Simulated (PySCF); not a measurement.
**J couplings in [H₂O₂P]-**

Geometry:
```tsv
atom	x (Å)	y (Å)	z (Å)
O1	-1.291	0.913	-0.195
P2	-0.430	-0.327	-0.231
O3	1.076	-0.309	-0.319
H4	-0.812	-1.181	0.901
H5	-0.940	-1.209	-1.289
```

Total charge -1.

Couplings: B3LYP/pcJ-1 in PySCF, geometry PBE0-D3(BJ)/def2-SVP; gas phase, one conformer, non-relativistic. Couplings are averaged over pairs made equivalent by symmetry, fast rotation or ring inversion, so a value needn't be that of the named pair in this geometry, while other rotamers aren't included; one pair stands for each set, and the list holds those of at least 1.5 Hz over up to four bonds.

Isotopes: 31P, 1H, 17O. Couplings to quadrupolar nuclei such as 17O and 33S are rarely resolved in practice.

```csv
pair,bonds,J (Hz)
"O1, P2",1,210.0
"P2, H4",1,395.1
"O1, O3",2,?
"O1, H4",2,-6.2
"H4, H5",2,?
```

Problem. Estimate the withheld couplings, with signs.

Solution. 
- 2J(O1,O3) = -1.7 Hz (angle at P2 124°)
- 2J(H4,H5) = 35.4 Hz (angle at P2 97°)

Cost: the B3LYP/pcJ-1 indirect spin-spin coupling run behind this (5 atoms in its input) needed 9.1 s of wall time on one thread of Intel Xeon Platinum 8175M, with a peak memory of 0.4 GiB. The host was shared with other jobs, which can slow a run.
